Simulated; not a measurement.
Stretching the Li1–H2 bond in LiH (multiplicity 1 held). Energies count from the point at 1.591 Å.


R- and RO- levels are restricted; in cc, def2 and unpolarised 6-31G sets they are followed outwards from rest. Active spaces are followed from rest. Full CI gives the lowest state of the spin. With two correlated electrons CCSD equals full CI. Curves can end on different states.

Correlated levels freeze the cores.

The values were computed with an electronic-structure code.

R-PBE/cc-pVTZ gives 301.4 kJ/mol for the energy at R = 6.363 Å.

### Question
How do the other levels lie against it? Give each less PBE: R-r2SCAN/cc-pVTZ, R-B3LYP/cc-pVTZ, R-wB97X-V/cc-pVTZ, R-MP2/cc-pVTZ, R-CCSD(T)/cc-pVTZ, SC-NEVPT2 on CASSCF(2,2)/cc-pVTZ, FIC-MRCISD+Q on CASSCF(2,2)/cc-pVTZ, FCI/cc-pVTZ.

### Answer
R-r2SCAN/cc-pVTZ 24.5; R-B3LYP/cc-pVTZ 37.3; R-wB97X-V/cc-pVTZ 135.5; R-MP2/cc-pVTZ 31.0; R-CCSD(T)/cc-pVTZ -65.7; SC-NEVPT2 on CASSCF(2,2)/cc-pVTZ -85.7; FIC-MRCISD+Q on CASSCF(2,2)/cc-pVTZ -65.9; FCI/cc-pVTZ -65.7 kJ/mol. 4 of 8 lie above PBE; the widest gap is to R-wB97X-V/cc-pVTZ.

Doubts at one or more of the structures used: a restricted determinant that unrestricted orbitals would lower (R-PBE/cc-pVTZ, R-r2SCAN/cc-pVTZ, R-B3LYP/cc-pVTZ, R-wB97X-V/cc-pVTZ, R-MP2/cc-pVTZ, R-CCSD(T)/cc-pVTZ); other coupled-cluster roots lie near (R-CCSD(T)/cc-pVTZ); T1 above 0.05 (R-CCSD(T)/cc-pVTZ).
